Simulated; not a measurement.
Job for the program: R-PBE0/def2-TZVPPD on H2S (SMILES S) with ghost functions, monomers drawn apart or pushed together. Files ending in .json are basis or fitting sets from the Basis Set Exchange.

Input:
```yaml
crystal:
  periodic: [false, false, false]
  atoms:
    - {symbol: S, position_ang: [0.14783482, 0.12317471, -0.19878010]}
    - {symbol: H, position_ang: [0.90338942, 0.48977931, 0.84802223]}
    - {symbol: H, position_ang: [-0.29284410, -0.97515933, 0.43460213]}
basis:
  gaussian:
    orbitals: def2-TZVPPD.json
    ghost_atoms:
      - {symbol: C, position_ang: [-0.94519741, -0.30451885, 6.12256108]}
      - {symbol: C, position_ang: [0.58044472, -0.26956051, 6.13004835]}
      - {symbol: H, position_ang: [-1.34437024, -0.02579754, 5.14568783]}
      - {symbol: H, position_ang: [-1.35950549, 0.38909800, 6.85662660]}
      - {symbol: H, position_ang: [-1.31987801, -1.30134338, 6.36373533]}
      - {symbol: H, position_ang: [1.00061033, -0.97583102, 5.41057525]}
      - {symbol: H, position_ang: [0.98036585, -0.52997441, 7.11184775]}
      - {symbol: H, position_ang: [0.95568035, 0.72487611, 5.87798616]}
hamiltonian:
  xc: {name: PBE0}
scf: {lower_state_search: off}
```

Output:

```
WARN dft: RAYON_NUM_THREADS=1 ignored (pool sized by the plan → 1); use --threads N
Functional definition: PBE0
these checks for a lower state are left out or cut short: stability, starts, cluster_reference, orbital_swaps, neighbouring_geometries, increment
integrals: 0.14 GiB planned
1098 factors; their error is unknown
mean field: 1.25 GiB planned
mean field evaluation 1: about -10864.0643 eV, gradient 1.2e1 eV
mean field evaluation 2: about -10864.2128 eV, gradient 1.1e1 eV
mean field evaluation 4: about -10864.4869 eV, gradient 3.7e-1 eV
mean field evaluation 8: about -10864.5135 eV, gradient 2.4e-3 eV
mean field -10864.51351891 eV, -399.2635075881 hartree, gradient 7.7e-6 eV, S^2 0.000000; 0 other end points of the search recorded, 0 dependent functions left out
reference -10864.51355481 eV, -399.2635089075 hartree; 9, 9 occupied and 252, 252 virtual orbitals, 1098 factors
Total energy: -10864.51355481 eV, -399.2635089075 hartree
Checks for a lower state left out: stability, starts, cluster_reference, orbital_swaps, neighbouring_geometries, increment
```

Self-consistency was reached.

Cost: about 1.6 core-seconds (a rough figure).
